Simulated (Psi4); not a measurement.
# CH4N (methyl amino radical): UPBE0/6-31+G(d,p) (spherical functions, sweep point 5)

Aim: a structure relaxation of CH4N (methyl amino radical). 

The results are computed with Psi4 1.11.

1 further run of the same task is left out (set aside as unsound or not needed).

## 1. The molecule

CH4N has 6 atoms, charge 0, and is taken as a doublet. SMILES: `C[NH]`. The coordinates come from a PBE0-D4/def2-TZVP relaxation. The run starts from this shape.

Bond lengths: C1–N2 1.430 Å, C1–H3 1.101 Å, C1–H4 1.091 Å, C1–H5 1.101 Å, N2–H6 1.025 Å. Angles: C1–N2–H6 106.9°, N2–C1–H3 111.4°, N2–C1–H4 110.8°, N2–C1–H5 111.7°, H3–C1–H4 108.5°, H3–C1–H5 105.6°, H4–C1–H5 108.6°.

## 2. A geometry optimisation at UPBE0/6-31+G(d,p) (spherical functions, sweep point 5)

calc.inp reads:

```
memory 1600 MB

molecule {
  0 2
  C     -0.12869035    -0.51646215    -0.44843201
  N     -0.53706016     0.79954312     1.87536421
  H     -0.50512379     0.70581271    -2.09003709
  H     -1.34718575    -2.17564169    -0.57390982
  H      1.84985290    -1.12835547    -0.64666428
  H      0.66820716     2.31510348     1.88349003
  units bohr
  symmetry c1
}

set basis 6-31+G**
set reference uks
set puream true
set scf_type pk
set dft_radial_points 99
set dft_spherical_points 590
set g_convergence gau_tight
set geom_maxiter 50
set maxiter 150

E, wfn = opt("pbe0", return_wfn=True)
print_variables()
```

Launch:

```
$ psi4 -n 1 calc.inp calc.out
```

calc.out:

```text
[...]
  Running in c1 symmetry.
[...]
  Nuclear repulsion =   36.269361590304371
[...]
  Multiplicity = 2
[...]
  Nalpha       = 9
  Nbeta        = 8
[...]
    Number of basis functions: 56
[...]
   @UKS iter   1:   -94.89093867802572   -3.72764e-01   1.05628e-02 ADIIS/DIIS
[...]
   @UKS iter   6:   -95.08315690156442   -2.87059e-12   6.35312e-09 DIIS
[...]
   @S^2 Observed:                7.541039176E-01
[...]
    Orbital Energies [Eh]
    ---------------------
    Alpha Occupied:
       1A    -14.419365     2A    -10.256341     3A     -0.916456
       4A     -0.679418     5A     -0.490840     6A     -0.461611
       7A     -0.421206     8A     -0.303824     9A     -0.287896
    Alpha Virtual:
      10A      0.013046    11A      0.038532    12A      0.061700
      13A      0.062111    14A      0.127864    15A      0.153836
      16A      0.160422    17A      0.193961    18A      0.198497
      19A      0.218927    20A      0.244024    21A      0.289249
      22A      0.301909    23A      0.650112    24A      0.665829
      25A      0.667956    26A      0.848323    27A      0.852140
[...]
  @UKS Final Energy:   -95.08315690156442
   => Energetics <=
    Nuclear Repulsion Energy =             36.1687810330183623
    One-Electron Energy =                -199.0578696914637931
    Two-Electron Energy =                  78.1696643317863362
    DFT Exchange-Correlation Energy =     -10.3637325749053453
    Empirical Dispersion Energy =           0.0000000000000000
    VV10 Nonlocal Energy =                  0.0000000000000000
    Total Energy =                        -95.0831569015644220
[...]
 Multipole Moments:
 ------------------------------------------------------------------------------------
     Multipole            Electronic (a.u.)      Nuclear  (a.u.)        Total (a.u.)
 ------------------------------------------------------------------------------------
 L = 1.  Multiply by 2.5417464519 to convert [e a0] to [Debye]
 Dipole X            :         -0.3431318            0.8778434            0.5347116
 Dipole Y            :          0.5974546           -0.4490513            0.1484033
 Dipole Z            :          1.3214798           -2.0039409           -0.6824611
 Magnitude           :                                                    0.8795983
[...]
  -Total Gradient:
     Atom            X                  Y                   Z
    ------   -----------------  -----------------  -----------------
       1        0.000000300530    -0.000000152662    -0.000000506883
       2        0.000000284856     0.000000403669    -0.000000005273
       3       -0.000000142457     0.000000017520     0.000000075324
       4       -0.000000106308    -0.000000017657     0.000000115640
       5       -0.000000066408    -0.000000044635     0.000000112063
       6       -0.000000283949    -0.000000320099     0.000000086368
[...]
    Final optimized geometry and variables:
    Molecular point group: c1
    Full point group: C1
    Geometry (in Bohr), charge = 0, multiplicity = 2:
    C            0.149867022062    -0.672436742450    -1.102033116245
    N           -0.255728549978     0.641252579223     1.234846123742
    H           -0.227402873051     0.552016215982    -2.746193132440
    H           -1.073475192640    -2.332529242534    -1.225041846559
    H            2.130087518508    -1.292389422484    -1.300184012734
    H            0.939531636797     2.169703596177     1.235753940921
  Variable Map:
  ----------------------------------------------------------------------------
  "CURRENT ENERGY"              =>     -95.083156901564
  "CURRENT REFERENCE ENERGY"    =>     -95.083156901564
[...]
```

On the terminal:

```text
Optimizer: Optimization complete!
```

It took 95 s on 1 thread of Intel Xeon Platinum 8488C (Sapphire Rapids), shared host; peak memory 0.83 GiB.

The path in brief:

| step | energy from the first frame kept (eV) | largest force (eV/Å) |
| --- | --- | --- |
| 0 | 0.0000 | 0.1626 |
| 1 | -0.0007 | 0.0391 |
| 2 | -0.0008 | 0.0195 |
| 3 | -0.0008 | 0.0036 |
| 4 | -0.0008 | 0.0036 |
| 5 | -0.0008 | 0.0036 |
| 6 | -0.0008 | 0.0033 |
| 7 | -0.0008 | 0.0016 |
| 8 | -0.0008 | 0.0004 |
| 9 | -0.0008 | 0.0000 |

After the run. Bond lengths: C1–N2 1.435 Å, C1–H3 1.103 Å, C1–H4 1.093 Å, C1–H5 1.103 Å, N2–H6 1.027 Å. Angles: C1–N2–H6 106.9°, N2–C1–H3 111.6°, N2–C1–H4 110.6°, N2–C1–H5 111.6°, H3–C1–H4 108.5°, H3–C1–H5 105.8°, H4–C1–H5 108.5°.

## 3. What came out

Level: UPBE0/6-31+G** (spherical functions, sweep point 5).

| quantity | value |
| --- | --- |
| total energy at the end | -95.08316 Eh |
| dipole moment | 2.24 D |
| HOMO energy (highest over α and β) | -7.67 eV |
| LUMO energy (lowest over α and β) | -2.19 eV |
| ⟨S²⟩ | 0.754 |

In words: At the final geometry: Bond lengths: C1–N2 1.435 Å, C1–H3 1.103 Å, C1–H4 1.093 Å, C1–H5 1.103 Å, N2–H6 1.027 Å. Angles: C1–N2–H6 106.9°, N2–C1–H3 111.6°, N2–C1–H4 110.6°, N2–C1–H5 111.6°, H3–C1–H4 108.5°, H3–C1–H5 105.8°, H4–C1–H5 108.5°. The optimisation took 10 steps and changed the energy by -0.001 eV.
